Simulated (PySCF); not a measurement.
**C4H7N (1-pyrroline): levels of theory compared**

We compute a comparison of 6 runs (HF/STO-3G, HF/3-21G, B3LYP/6-31G*, B2PLYP/cc-pVDZ, wB97X/cc-pVDZ, SCS-MP2/cc-pVDZ) of C4H7N (1-pyrroline). The job is set up through a Python script.

The results are computed with PySCF 2.14.0.

2 further runs of the same task are left out: 2 set aside as unsound or not needed.

### Step 1. The system as given

C4H7N: 12 atoms, total charge 0, spin state singlet. As SMILES, `C1=NCCC1`. One bond was lengthened or shortened from a relaxed shape.

Bond lengths: C1–N2 1.256 Å, N2–C3 1.442 Å, C3–C4 1.552 Å, C1–C5 1.504 Å, C4–C5 1.536 Å, C1–H6 1.079 Å, C3–H7 1.092 Å, C3–H8 1.093 Å, C4–H9 1.088 Å, C4–H10 1.088 Å, C5–H11 1.255 Å, C5–H12 1.091 Å. Some angles: C1–N2–C3 110.3°, N2–C1–C5 116.6°, N2–C3–C4 107.4°, C3–C4–C5 103.8°, C1–C5–C4 101.9°, N2–C1–H6 121.0°, C5–C1–H6 122.4°, N2–C3–H7 108.2°, N2–C3–H8 108.2°, C4–C3–H7 112.6°.

### Step 2. The energy at HF/STO-3G (run 1)

File run.py:

```python
from pyscf import gto

system = gto.M(
    atom='''
C   -0.847791  -0.259620   1.071573
N   -0.193911  -1.319050   0.903393
C    0.631289  -1.215430  -0.274337
C    0.395769   0.191830  -0.884447
C   -0.637101   0.830060   0.057013
H   -1.523381  -0.150270   1.905383
H    1.670359  -1.377170   0.021273
H    0.353359  -2.021880  -0.957047
H    0.017009   0.115690  -1.902047
H    1.321789   0.763370  -0.907127
H   -0.215640   1.873150   0.612310
H   -1.576411   1.072770  -0.442647
''',
    spin=0,
    verbose=3,
    charge=0,
    basis='sto-3g',
    max_memory=1860,
)

mf = system.RHF()
mf.conv_tol = 1e-10
mf.kernel()
if not mf.converged:
    mf = mf.newton().run(mf.mo_coeff, mf.mo_occ)

energy = mf.e_tot
print(f'total energy: {energy:.8f} hartree')
```

Run with:

```
$ OMP_NUM_THREADS=1 python run.py
```

The log of the run:

```text
converged SCF energy = -207.410359882589
total energy: -207.41035988 hartree
```

Run time: 1.4 s. Hardware: 1 thread of Intel Xeon at 2.70GHz, shared host; peak memory 0.12 GiB.

### Step 3. A single-point energy at HF/3-21G (run 2)

File input.py:

```python
from pyscf import gto

molecule = gto.Mole()
molecule.atom = '''
C     -1.602093    -0.490611     2.024979
N     -0.366439    -2.492643     1.707165
C      1.192963    -2.296830    -0.518422
C      0.747895     0.362506    -1.671363
C     -1.203946     1.568586     0.107739
H     -2.878773    -0.283969     3.600652
H      3.156521    -2.602474     0.040200
H      0.667752    -3.820799    -1.808557
H      0.032142     0.218622    -3.594348
H      2.497819     1.442560    -1.714222
H     -0.407501     3.539740     1.157098
H     -2.978985     2.027241    -0.836482
'''
molecule.unit = 'bohr'
molecule.max_memory = 1860
molecule.charge = 0
molecule.basis = '3-21g'
molecule.verbose = 3
molecule.build()

myscf = molecule.RHF()
myscf.conv_tol = 1e-10
myscf.kernel()
if not myscf.converged:
    myscf = myscf.newton().run(myscf.mo_coeff, myscf.mo_occ)

e_tot = myscf.e_tot
print(f'total energy: {e_tot:.8f} hartree')
```

Run with:

```
$ OMP_NUM_THREADS=1 python input.py
```

The log of the run:

```text
converged SCF energy = -208.783507735929
total energy: -208.78350774 hartree
```

Run time: 2 s. Hardware: 1 thread of Intel Xeon at 2.70GHz, shared host; peak memory 0.13 GiB.

Runs 3 to 4 aren't shown in full; the table further down has their settings and results.

### Step 4. A single-point energy at wB97X/cc-pVDZ (run 5)

File run.py:

```python
from pyscf import gto, dft

system = gto.M(
    atom=[
    ('C', (-0.847791, -0.259620, 1.071573)),
    ('N', (-0.193911, -1.319050, 0.903393)),
    ('C', (0.631289, -1.215430, -0.274337)),
    ('C', (0.395769, 0.191830, -0.884447)),
    ('C', (-0.637101, 0.830060, 0.057013)),
    ('H', (-1.523381, -0.150270, 1.905383)),
    ('H', (1.670359, -1.377170, 0.021273)),
    ('H', (0.353359, -2.021880, -0.957047)),
    ('H', (0.017009, 0.115690, -1.902047)),
    ('H', (1.321789, 0.763370, -0.907127)),
    ('H', (-0.215640, 1.873150, 0.612310)),
    ('H', (-1.576411, 1.072770, -0.442647)),
],
    spin=0,
    verbose=3,
    max_memory=1860,
    basis='cc-pvdz',
)

mf = dft.RKS(system)
mf.xc = 'wb97x'
mf.grids.level = 5
mf.conv_tol = 1e-10
mf.kernel()
if not mf.converged:
    mf = mf.newton().run(mf.mo_coeff, mf.mo_occ)

e_final = mf.e_tot
print('E = %.10f Eh' % e_final)
```

Run with:

```
$ OMP_NUM_THREADS=1 python run.py
```

The log of the run:

```text
converged SCF energy = -211.31525114515
E = -211.3152511451 Eh
```

Run time: 68 s. Hardware: 1 thread of Intel Xeon at 2.70GHz, shared host; peak memory 0.55 GiB.

### Step 5. A single-point energy at SCS-MP2/cc-pVDZ (run 6)

File job.py:

```python
from pyscf import gto, scf, mp

mol = gto.M(
    atom='''
C   -0.847791  -0.259620   1.071573
N   -0.193911  -1.319050   0.903393
C    0.631289  -1.215430  -0.274337
C    0.395769   0.191830  -0.884447
C   -0.637101   0.830060   0.057013
H   -1.523381  -0.150270   1.905383
H    1.670359  -1.377170   0.021273
H    0.353359  -2.021880  -0.957047
H    0.017009   0.115690  -1.902047
H    1.321789   0.763370  -0.907127
H   -0.215640   1.873150   0.612310
H   -1.576411   1.072770  -0.442647
''',
    verbose=3,
    max_memory=1860,
    spin=0,
    basis='cc-pvdz',
)

mf = scf.RHF(mol)
mf.conv_tol = 1e-10
mf.kernel()
if not mf.converged:
    mf = mf.newton().run(mf.mo_coeff, mf.mo_occ)

pt = mp.MP2(mf, frozen=5).run()
etot = mf.e_tot + 1.2 * pt.e_corr_os + pt.e_corr_ss / 3
print('E(%s) = %.9f' % ('SCS-MP2', etot))
```

Run with:

```
$ OMP_NUM_THREADS=1 python job.py
```

The log of the run:

```text
converged SCF energy = -209.980541402627
E(RMP2) = -210.690193455498  E_corr = -0.709652052870574
E(SCS-RMP2) = -210.681270543545  E_corr = -0.700729140917605
E(SCS-MP2) = -210.681270544
```

Run time: 5.1 s. Hardware: 1 thread of Intel Xeon at 2.70GHz, shared host; peak memory 0.29 GiB.

### Step 6. Overview of the runs

| run | level | integration grid | frozen core orbitals | energy (Eh) | dipole moment (D) of the reference | HOMO energy (eV) | LUMO energy (eV) | wall time |
| --- | --- | --- | --- | --- | --- | --- | --- | --- |
| 1 | HF/STO-3G | – | – | -207.410360 | 1.84 | -9.09 | 8.32 | 1.4 s |
| 2 | HF/3-21G | – | – | -208.783508 | 2.25 | -10.52 | 4.96 | 2 s |
| 3 | B3LYP/6-31G* (spherical functions) | 5 | – | -211.355387 | 1.91 | -6.78 | 0.32 | 32 s |
| 4 | B2PLYP/cc-pVDZ | 5 | 5 | -211.130936 | 1.87 | -8.59 | 2.03 | 45 s |
| 5 | wB97X/cc-pVDZ | 5 | – | -211.315251 | 1.86 | -9.63 | 2.74 | 68 s |
| 6 | SCS-MP2/cc-pVDZ | – | 5 | -210.681271 | 2.02 | -10.60 | 4.52 | 5.1 s |

### Step 7. What came out

```
                                          quantity          value
                               run 6: total energy  -210.68127 Eh
       run 6: dipole moment (Hartree–Fock density)         2.02 D
        run 6: HOMO energy (Hartree–Fock orbitals)      -10.60 eV
        run 6: LUMO energy (Hartree–Fock orbitals)        4.52 eV
      run 6: HOMO–LUMO gap (Hartree–Fock orbitals)       15.13 eV
run 6: correlation energy (5 core orbitals frozen)     -700.7 mEh
```

**Reading.** Over runs 1, 2, 3, 4, 5 the dipole moment (its size) runs from 1.84 D (HF/STO-3G) to 2.25 D (HF/3-21G). Over runs 1, 2, 3, 4, 5 the HOMO–LUMO gap runs from 7.10 eV (B3LYP/6-31G*) to 17.40 eV (HF/STO-3G). The two ends differ in method and basis. Totals of different functionals can't be ranked against each other. In run 1 the basis is minimal, so the values are rough. All runs together took 2.6 min, the longest 68 s.
